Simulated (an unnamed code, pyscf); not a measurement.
ethyl (•H₂C–CH₃) → ethyl (•H₂C–CH₃), a hydrogen shift on the doublet surface: C–H broken, C–H formed. Structures and frequencies: ωB97X-D3(BJ)/def2-SVP in PySCF. Wave-function energies: unnamed code, frozen core, RHF or UHF references. In kJ/mol, from the reactant's lowest minimum found.

Cost: rough CPU time of the saddle's run relative to CCSD(T)/cc-pV(D+d)Z, from one job on a shared machine, with the HF step and its search for lower states.

| level | barrier | reaction energy | cost |
|---|---|---|---|
| PBE0-D3(BJ)/def2-TZVP | 170.79 | 0.00 | – |
| PBE/def2-TZVP | 158.06 | 0.00 | – |
| CCSD(T)/cc-pV(D+d)Z | 188.15 | 0.00 | 1 |
| CCSDT(Q)/cc-pV(D+d)Z | [?] | 0.00 | 63 |
| CCSD(T)/cc-pV(T+d)Z | 180.66 | 0.00 | 12 |
| CCSD(T)/cc-pV(Q+d)Z | [?] | 0.00 | – |

Complete the blanks.


- CCSDT(Q)/cc-pV(D+d)Z, barrier: 187.43
- CCSD(T)/cc-pV(Q+d)Z, barrier: 178.60

In cc-pV(D+d)Z, going from CCSD(T) to CCSDT(Q) shifts the barrier by -0.71 and the reaction energy by 0.00 kJ/mol. With HF in the quadruple-zeta basis and the correlation energy extrapolated as X⁻³ from X = 3, 4, CCSD(T) gives 177.77 and 0.00; adding the double-zeta shift gives ΔE‡ = 177.05 and ΔE = 0.00 kJ/mol, without core correlation, relativity or geometry relaxation at these levels. This is the saddle that the search found; another between the same sides may lie lower.
